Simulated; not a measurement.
**Molecular dynamics of BFH₂O**

Input file:

```yaml
crystal:
  periodic: [false, false, false]
  atoms:
    - { symbol: B, position_ang: [0.00263, -0.081111, -0.041705] }
    - { symbol: H, position_ang: [-0.034769, -0.126614, 1.175711] }
    - { symbol: F, position_ang: [1.153208, 0.224054, -0.643534] }
    - { symbol: O, position_ang: [-1.066455, -0.324381, -0.838601] }
    - { symbol: H, position_ang: [-1.863414, -0.538648, -0.323371] }
basis:
  gaussian: { orbitals: def2-SVP }
hamiltonian:
  xc: pbe
md:
  timestep: 0.5
  n_steps: 300
  ensemble: nvt_nose_hoover
  temperature: 1000.0
  initial_velocities: maxwell_boltzmann
  seed: 934283
  nose_hoover: { tau: 100.0, chain_length: 5 }
```

Command:

```bash
$ dft run input.yaml --threads 1 --pin off --max-ram 2048MiB --backend cpu --events-out ev --progress --plain --runs-dir out
```

It starts from a relaxed structure.

Output, in part (step lines, the closing report, with atoms numbered from 0):

```
md step     0: t =     0.00 fs  T =  1000.0 K  F+E_penalty+E_count = -5465.46494942 eV  E_kin = 0.387780 eV  conserved = -5465.07716943 eV  (23 SCF iters)
md step     1: t =     0.50 fs  T =   979.0 K  F+E_penalty+E_count = -5465.45664272 eV  E_kin = 0.379651 eV  conserved = -5465.07699140 eV  (25 SCF iters)
md step     2: t =     1.00 fs  T =   923.5 K  F+E_penalty+E_count = -5465.43458371 eV  E_kin = 0.358102 eV  conserved = -5465.07648216 eV  (26 SCF iters)
md step     3: t =     1.50 fs  T =   852.7 K  F+E_penalty+E_count = -5465.40654303 eV  E_kin = 0.330643 eV  conserved = -5465.07590192 eV  (26 SCF iters)
md step     4: t =     2.00 fs  T =   788.1 K  F+E_penalty+E_count = -5465.38123243 eV  E_kin = 0.305616 eV  conserved = -5465.07562238 eV  (26 SCF iters)
md step     5: t =     2.50 fs  T =   740.3 K  F+E_penalty+E_count = -5465.36285721 eV  E_kin = 0.287058 eV  conserved = -5465.07581266 eV  (26 SCF iters)
md step     6: t =     3.00 fs  T =   702.5 K  F+E_penalty+E_count = -5465.34867354 eV  E_kin = 0.272421 eV  conserved = -5465.07627586 eV  (26 SCF iters)
md step     7: t =     3.50 fs  T =   658.1 K  F+E_penalty+E_count = -5465.33181108 eV  E_kin = 0.255204 eV  conserved = -5465.07664410 eV  (24 SCF iters)
[... lines left out ...]
md step   297: t =   148.50 fs  T =  1269.2 K  F+E_penalty+E_count = -5465.27083464 eV  E_kin = 0.492154 eV  conserved = -5465.07457527 eV  (26 SCF iters)
md step   298: t =   149.00 fs  T =  1298.5 K  F+E_penalty+E_count = -5465.27939836 eV  E_kin = 0.503543 eV  conserved = -5465.07463962 eV  (24 SCF iters)
md step   299: t =   149.50 fs  T =  1354.7 K  F+E_penalty+E_count = -5465.29856744 eV  E_kin = 0.525318 eV  conserved = -5465.07499294 eV  (25 SCF iters)
md step   300: t =   150.00 fs  T =  1423.3 K  F+E_penalty+E_count = -5465.32269882 eV  E_kin = 0.551934 eV  conserved = -5465.07557600 eV  (23 SCF iters)
Total energy: -5465.32272467 eV, -200.8469056028 hartree
Atom 0 at     0.013386    -0.091592    -0.068163 Å, force    -0.666628     0.191125     2.727947 eV/Å
Atom 1 at    -0.009156    -0.068586     1.215682 Å, force    -0.113148    -0.191862    -1.142036 eV/Å
Atom 2 at     1.129336     0.228475    -0.633389 Å, force     1.783660     0.359130    -1.000915 eV/Å
Atom 3 at    -1.047357    -0.327432    -0.839101 Å, force    -2.297000    -0.640033     0.447242 eV/Å
Atom 4 at    -1.857554    -0.519193    -0.262879 Å, force     1.293117     0.281641    -1.032238 eV/Å
Dipole moment:    -0.389503    -0.110115     0.208616 e Å
```

The steps, from the saved trajectory:

| time (fs) | T (K) | potential energy less start (eV) | conserved less start (meV/atom) |
| --- | --- | --- | --- |
| 0.0 | 1000 | 0.000 | 0.00 |
| 5.0 | 406 | 0.232 | 0.24 |
| 10.0 | 239 | 0.297 | 0.26 |
| 15.0 | 508 | 0.194 | 0.31 |
| 20.0 | 601 | 0.160 | 0.32 |
| 25.0 | 371 | 0.251 | 0.29 |
| 30.0 | 451 | 0.221 | 0.15 |
| 35.0 | 803 | 0.089 | 0.06 |
| 40.0 | 595 | 0.175 | 0.14 |
| 45.0 | 316 | 0.287 | 0.17 |
| 50.0 | 310 | 0.292 | 0.33 |
| 55.0 | 813 | 0.104 | 0.34 |
| 60.0 | 640 | 0.182 | 0.33 |
| 65.0 | 252 | 0.337 | 0.29 |
| 70.0 | 619 | 0.200 | 0.16 |
| 75.0 | 777 | 0.149 | 0.09 |
| 80.0 | 571 | 0.240 | 0.13 |
| 85.0 | 392 | 0.318 | 0.29 |
| 90.0 | 855 | 0.150 | 0.29 |
| 95.0 | 825 | 0.182 | 0.38 |
| 100.0 | 314 | 0.393 | 0.44 |
| 105.0 | 306 | 0.402 | 0.39 |
| 110.0 | 975 | 0.157 | 0.11 |
| 115.0 | 1081 | 0.140 | 0.10 |
| 120.0 | 509 | 0.381 | 0.26 |
| 125.0 | 774 | 0.291 | 0.18 |
| 130.0 | 1045 | 0.211 | 0.40 |
| 135.0 | 561 | 0.422 | 0.61 |
| 140.0 | 339 | 0.519 | 0.56 |
| 145.0 | 990 | 0.281 | 0.37 |
| 150.0 | 1423 | 0.142 | 0.32 |

All steps were run. The conserved energy stayed within 0.65 meV per atom of its start (net change 0.32 meV per atom), so the integration is sound. The mean temperature of the second half is 29 % below the set value. A run of 0.15 ps of so small a system gives no equilibrium averages.

The same pairs are bonded in the first frame and the last. Pairs count as bonded within 1.25 times the sum of covalent radii (0.12 Å more for H–H).

Last frame:

```xyz
5
Properties=species:S:1:pos:R:3
B 0.013 -0.092 -0.068
H -0.009 -0.069 1.216
F 1.129 0.229 -0.633
O -1.047 -0.327 -0.839
H -1.858 -0.519 -0.263
```

The run took 4.3 min on 1 thread of Arm Neoverse V1, with other jobs on the host, peak memory 0.089 GiB.
